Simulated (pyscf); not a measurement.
`[CH3][O][Cr](=[O])(=[O])[OH]` → `[O]=[Cr](=[O])=[O]` + `[CH3][OH]` (elimination; singlet surface; Cr–O, H–O broken, H–O formed). Single points on ωB97X-D3(BJ)/def2-SVP structures (PySCF, gas phase). Energies in kcal/mol from the reactant's lowest minimum found.

```tsv
level	barrier	reaction energy
ωB97X-D3(BJ)/def2-TZVP	44.6	+63.8
r²SCAN/def2-TZVP	43.6	+67.6
B3LYP-D3(BJ)/def2-TZVP	44.5	+64.7
PBE0-D3(BJ)/def2-TZVP	43.5	+64.8
M06-2X/def2-TZVP	43.6	+65.2
ωB97M-D3(BJ)/def2-TZVP	44.0	+61.5
```

On the product side the descent ends in an adduct with a Cr–O contact, 47.0 kcal/mol under the separated species and 27.8 kcal/mol under the saddle at ωB97X-D3(BJ)/def2-TZVP. At ωB97X-D3(BJ), r²SCAN, B3LYP-D3(BJ), PBE0-D3(BJ), M06-2X, ωB97M-D3(BJ) the saddle lies under the separated products, which points to a path from their complex (located at ωB97X-D3(BJ) alone), and parting the products costs more than the saddle. What is counted as broken (Cr–O) persists as a longer contact in the product adduct; parting that adduct is a step of its own. This is the saddle that the search found; another between the same sides may lie lower.
